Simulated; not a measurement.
Input file:

```yaml
crystal:
  periodic: [false, false, false]
  atoms:
    - {symbol: Ge, position_ang: [-0.010810, 0.000000, 0.664351]}
    - {symbol: Al, position_ang: [-0.032709, -0.000001, -1.763111]}
    - {symbol: H, position_ang: [0.827334, -1.053378, -0.340814]}
    - {symbol: H, position_ang: [0.827335, 1.053377, -0.340815]}
basis:
  gaussian: {orbitals: STO-3G}
magnetization: {spin_polarized: false, initial_magnetization: 1}
correlation: {active_space: {window: {electrons: 5, orbitals: 3}, fixed_orbitals: true, states: [{multiplicity: 2, weights: [0.5, 0.5, 1, 1]}]}}
scf: {lower_state_search: full}
output: {forces: true}
```

```sh
$ dft run in.yaml --threads 1 --pin off --events-out ev --progress --plain --max-ram 2393MiB
```

Log:

```
410 factors; integrals over basis functions are off by at most 3.4e-8 eV
mean field evaluation 1: about -62362.0763 eV, gradient 9.8e0 eV
mean field evaluation 2: about -62362.0917 eV, gradient 9.8e0 eV
mean field evaluation 4: about -62362.8060 eV, gradient 7.6e-1 eV
mean field evaluation 8: about -62362.8172 eV, gradient 4.5e-6 eV
mean field evaluation 16: about -62325.1439 eV, gradient 8.6e1 eV
mean field evaluation 32: about -62361.9146 eV, gradient 1.1e1 eV
mean field evaluation 64: about -62362.8172 eV, gradient 2.9e-6 eV
mean field -62362.81715510 eV, -2291.7912594141 hartree, gradient 1.7e-6 eV, S^2 0.750000; 5 other end points of the search recorded, 0 dependent functions left out
reference -62362.81715510 eV, -2291.7912594141 hartree; 24, 23 occupied and 5, 6 virtual orbitals, 410 factors
Error: 4 states are sought, and the space of determinants holds 3 states of this symmetry and spin
```

The run gave no result to rely on (stopped by an error).

Ran on 1 thread of AMD EPYC 7B13, shared host: 0.51 s wall, 0.19 GiB peak host memory.
